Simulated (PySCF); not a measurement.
An unknown is described by computed data only.

Elements present: C, H and S. Monoisotopic mass: 76.0347 u.

| Property | Result |
| --- | --- |
| Dipole | 1.84 D [PBE0/pcSseg-1] |
| NMR, other nuclei | isotropic shieldings of nuclei other than C and H, by class: 501 (1 S) ppm [GIAO PBE0/pcSseg-1] |
| Rotational structure | rotational constants A, B, C: 7.923, 4.469, 3.201 GHz [GFN2-xTB] |
| 1H NMR | chemical shifts (computed TMS as zero) by class: 2.52 (1 H), 1.42 (6 H), 1.37 (1 H) ppm [GIAO PBE0/pcSseg-1] |
| 13C NMR | chemical shifts (computed TMS as zero) by class: 39.2 (1 C), 31.9 (2 C) ppm [GIAO PBE0/pcSseg-1] |

The electronic properties come from PySCF, for the isolated species, density fitting. Levels stand in brackets. Geometry: GFN2-xTB, one conformer, isolated molecule. NMR values are class means; diastereotopic atoms form classes of their own.

Question: Which formula fits the mass and the elements?

Answer: C3H8S (calculated 76.0347). No other formula that holds each of these elements comes within 0.0003 u with a fitting electron parity and a possible valence count.

Question: Propose a structure and show how it fits.

Answer: Numbering: `[CH3:1][CH:2]([CH3:3])[SH:4]`. Its formula, C3H8S, gives 0 degrees of unsaturation, so no ring and no π bond. 3 carbons fall into 2 classes; from least to most shielded: sp3 carbon bound to sulfur [C2] (39.2 ppm), methyl carbon [C1/C3] (31.9 ppm, 2 C). Hydrogen classes from least to most shielded: 1 H on an sp3 carbon bound to sulfur, C2 (2.52 ppm), 6 H on 2 methyl carbons, C1/C3 (1.42 ppm, a mean of values up to 0.9 ppm apart in this geometry), 1 H on a thiol sulfur, S4 (1.37 ppm). The other shieldings belong to: 501 ppm, thiol sulfur [S4]. The optimised geometry has point group Cs and is an asymmetric top. Structure: `CC(C)S`. Computed isomers that give other values at the same levels: `CCCS` (1-propanethiol) (13C chemical shifts (computed TMS as zero) by class: 35.6 (1 C), 33.7 (1 C), 16.6 (1 C) ppm); `CCSC` (ethyl methyl sulfide) (13C chemical shifts (computed TMS as zero) by class: 35.4 (1 C), 19.4 (1 C), 16.7 (1 C) ppm). The assignments are read from this structure; whether some other isomer fits the data as well wasn't checked.

The values belong to the conformer `[CH3:1][CH:2]([CH3:3])[SH:4]`: H–S4–C2–C1 -62°.

Time and hardware: 3 timed runs behind this (PBE0/pcSseg-1 NMR shielding; inputs of 12 atoms) took 7.1 to 16 s of wall time each, on one thread (processor not recorded).
